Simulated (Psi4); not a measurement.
Computed with SAPT0/jun-cc-pVDZ, frozen core in Psi4 1.11.

Psi4 input:

```
molecule {
0 1
C -0.00000128 -0.00000133 0.00000088
H 0.52128963 -0.56368795 0.77249550
H -0.62087146 -0.67608611 -0.58622871
H -0.62824514 0.75826446 0.46538287
H 0.72782825 0.48151093 -0.65165054
--
0 1
C 2.30404265 -2.27650984 2.35184785
C 1.72192233 -1.41375438 3.17119821
H 1.88421683 -3.25762689 2.16562748
H 3.22461102 -2.03757381 1.83321591
H 0.80135510 -1.65274635 3.68981031
H 2.14171902 -0.43262914 3.35743946
units angstrom
symmetry c1
no_reorient
no_com
}
set basis jun-cc-pvdz
set scf_type df
set freeze_core true
energy('sapt0')
```

Part of the output:

```
    SAPT Results
  --------------------------------------------------------------------------------------------------------
    Electrostatics                 -1.66368504 [mEh]      -1.04397812 [kcal/mol]      -4.36800447 [kJ/mol]
      Elst10,r                     -1.66368504 [mEh]      -1.04397812 [kcal/mol]      -4.36800447 [kJ/mol]

    Exchange                        4.02543797 [mEh]       2.52600046 [kcal/mol]      10.56878593 [kJ/mol]
      Exch10                        4.02543797 [mEh]       2.52600046 [kcal/mol]      10.56878593 [kJ/mol]
      Exch10(S^2)                   4.00767019 [mEh]       2.51485101 [kcal/mol]      10.52213664 [kJ/mol]

    Induction                      -0.48941147 [mEh]      -0.30711033 [kcal/mol]      -1.28494963 [kJ/mol]
      Ind20,r                      -0.81821174 [mEh]      -0.51343562 [kcal/mol]      -2.14821464 [kJ/mol]
      Exch-Ind20,r                  0.67492090 [mEh]       0.42351926 [kcal/mol]       1.77200457 [kJ/mol]
      delta HF,r (2)               -0.34612062 [mEh]      -0.21719397 [kcal/mol]      -0.90873957 [kJ/mol]

    Dispersion                     -1.63304930 [mEh]      -1.02475390 [kcal/mol]      -4.28757034 [kJ/mol]
      Disp20                       -1.91707929 [mEh]      -1.20298542 [kcal/mol]      -5.03329098 [kJ/mol]
      Exch-Disp20                   0.28402999 [mEh]       0.17823151 [kcal/mol]       0.74572065 [kJ/mol]
      Disp20 (SS)                  -0.95853965 [mEh]      -0.60149271 [kcal/mol]      -2.51664549 [kJ/mol]
      Disp20 (OS)                  -0.95853965 [mEh]      -0.60149271 [kcal/mol]      -2.51664549 [kJ/mol]
      Exch-Disp20 (SS)              0.17016545 [mEh]       0.10678043 [kcal/mol]       0.44676933 [kJ/mol]
      Exch-Disp20 (OS)              0.11386454 [mEh]       0.07145108 [kcal/mol]       0.29895132 [kJ/mol]

  Total HF                          1.87234146 [mEh]       1.17491200 [kcal/mol]       4.91583182 [kJ/mol]
  Total SAPT0                       0.23929216 [mEh]       0.15015810 [kcal/mol]       0.62826149 [kJ/mol]
```
